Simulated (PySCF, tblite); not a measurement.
Species: C5H5P.
Numbering: `[CH3:1][C:2]#[C:3][P:4]1[CH:5]=[CH:6]1` (hydrogens: H7, H8, H9 on C1; H10 on C5; H11 on C6)

Structure optimised with GFN2-xTB, isolated species.

Question: Give the optimised bond lengths and angles.

Answer: 
```tsv
bond	length (Å)	order
C1–C2	1.446	single
C2≡C3	1.206	triple
C3–P4	1.777	single
P4–C5, P4–C6	1.841	single
C5=C6	1.307	double
C1–H7, C1–H8, C1–H9	1.090	single
C5–H10, C6–H11	1.067	single
```

Bonds in one row agree within 0.01 Å and their mean is given. Orders are formal, as drawn. A selection of angles:
```tsv
angle	degrees
C2–C1–H7	109.9
H7–C1–H8	108.9
C1–C2–C3	177.6
C2–C3–P4	173.5
C3–P4–C5	100.1
C5–P4–C6	41.6
P4–C5–C6	69.2
P4–C5–H10	146.1
C6–C5–H10	144.7
```

Dihedral angles: C3–P4–C5–C6 94° (anticlinal); C3–P4–C6–C5 -94° (anticlinal). The mirror-image conformer, all signs reversed, is as good.

The C–P distances run from 1.777 Å (C3–P4, drawn single) to 1.841 Å (P4–C5, drawn single), a spread of 0.064 Å. The 3 C–C bonds span 1.206 Å (C2≡C3, drawn triple) to 1.446 Å (C1–C2, drawn single), a spread of 0.240 Å. The 3-membered ring P4–C5–C6 has internal angles of 41.6° to 69.2°. P4 (phosphine phosphorus) is pyramidal (angles 100.1°, 100.1° and 41.6°, sum 241.8°, 1.11 Å off the plane of its three neighbours).

Point group: near Cs, missed by 0.27 Å at most; the miss may be what the optimiser left on a soft mode. Its GFN2-xTB frequencies are all real (lowest 42 cm⁻¹).

These are computed values.

Cost: one of the runs behind this, the PBE0/pcSseg-1 NMR shielding run (11 atoms in its input), took 18 s on one thread (processor not recorded).
